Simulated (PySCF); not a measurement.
Level of theory: B3LYP-D3(BJ)/def2-TZVP (PySCF 2.14.0). Isolated molecules, 0 K electronic values unless said otherwise. B3LYP has the VWN-RPA correlation part, as in Gaussian. 

Reference species (SMILES): `C=C1CC1` (neutral, multiplicity 1).

```json
{
 "HOMO": "-7.20 eV",
 "LUMO": "-0.10 eV",
 "HOMO–LUMO gap": "7.10 eV"
}
```

Changed species: `C1=CCC1`.

Question: Predict the effect on the HOMO, LUMO and HOMO–LUMO gap.

Answer: the HOMO increases by 0.26 eV, to -6.94 eV; the LUMO rises by 0.33 eV, to 0.23 eV; the HOMO–LUMO gap goes up by 0.07 eV, to 7.17 eV.
